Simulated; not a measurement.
in.yaml

```yaml
crystal:
  periodic: [false, false, false]
  atoms:
    - {symbol: P, position_ang: [0.000000, -0.085548, -0.025472]}
    - {symbol: H, position_ang: [0.000000, 0.909847, -1.051028]}
    - {symbol: H, position_ang: [0.000000, 1.719018, 1.833781]}
basis:
  gaussian: {orbitals: cc-pVDZ}
total_charge: 1
magnetization: {spin_polarized: false}
correlation: {method: ccsdtq, electrons: outside_noble_gas}
```

```sh
$ dft run in.yaml --threads 1 --pin off --events-out ev --progress --plain --max-ram 2393MiB
```

(1) Roughly how long does this take on 1 thread of Arm Neoverse V2, shared host, and how much host memory?

```
492 factors; integrals over basis functions are off by at most 1.2e-7 eV
mean field evaluation 1: about -9288.9899 eV, gradient 7.8e0 eV
mean field evaluation 2: about -9288.9898 eV, gradient 7.8e0 eV
mean field evaluation 4: about -9289.4490 eV, gradient 9.5e-1 eV
mean field evaluation 8: about -9289.4565 eV, gradient 2.5e-4 eV
mean field evaluation 16: about -9289.4565 eV, gradient 1.1e-6 eV
mean field -9289.45652343 eV, -341.3812306161 hartree, gradient 1.1e-6 eV, S^2 0.000000; 0 other end points of the search recorded, 0 dependent functions left out; unrestricted orbitals would lower it
mean field evaluation 32: about -9290.8954 eV, gradient 3.2e0 eV
mean field evaluation 64: about -9289.4565 eV, gradient 4.5e-4 eV
mean field evaluation 96: about -9290.9864 eV, gradient 2.4e-2 eV
mean field evaluation 128: about -9289.4573 eV, gradient 9.4e-2 eV
mean field evaluation 160: about -9290.9862 eV, gradient 2.7e-2 eV
...
cycle  13  -4.70716782 eV  change    1.3e-6 eV  update   3.3e-5
cycle  14  -4.70715699 eV  change    1.1e-5 eV  update   1.8e-5
cycle  15  -4.70714926 eV  change    7.7e-6 eV  update   9.4e-6
cycle  16  -4.70715888 eV  change   -9.6e-6 eV  update   4.6e-6
cycle  17  -4.70716081 eV  change   -1.9e-6 eV  update   1.9e-6
cycle  18  -4.70716274 eV  change   -1.9e-6 eV  update   9.1e-7
cycle  19  -4.70716220 eV  change    5.5e-7 eV  update   8.3e-7
cycle  20  -4.70716053 eV  change    1.7e-6 eV  update   2.8e-7
cycle  21  -4.70716098 eV  change   -4.5e-7 eV  update   2.2e-7
cycle  22  -4.70716059 eV  change    3.8e-7 eV  update   6.9e-8
WARN: these amplitudes may be one of several solutions (largest doubles amplitude 0.44, level shift 1.37 eV)
Total energy: -9294.16368402 eV, -341.5542155774 hartree
```

For the same geometry and basis full CI lies 0.3 meV lower. By full CI's occupations no single determinant describes the state well.

Answers

(1) 5.5 s wall and 0.14 GiB.
